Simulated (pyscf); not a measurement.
Optimised with ωB97X-D3(BJ)/def2-SVP in PySCF.

**Question.** Estimate by transition-state theory the rate constant of HC≡CH + F–F → HC≡C–F + HF (singlet surface; C–H, F–F broken, C–F, F–H formed) at 1200 K, with ωB97M-D3(BJ)/def2-TZVP energies (ideal gas, 1 atm, RRHO with modes under 100 cm⁻¹ raised to 100, one conformer, R ln 2 for chiral ones without a mode under 150 cm⁻¹; no tunnelling).

**Answer.** The electronic barrier is 31.3 kcal/mol and the thermal terms add +31.7, so ΔG‡ = 63.0 kcal/mol. With k_BT/h = 2.50e+13 s⁻¹ and RT = 2.385 kcal/mol, and a volume of 1.64e-19 cm³ per molecule at 1 atm, k = 1.4e-17 cm³ molecule⁻¹ s⁻¹. Wigner's tunnelling factor for 178i cm⁻¹ would be 1.00. A shift of 1 kcal/mol in the barrier changes k by a factor 1.5. This is the saddle that the search found; another between the same sides may lie lower. One closed-shell reference is unstable to symmetry breaking; treat the single-reference values with care.
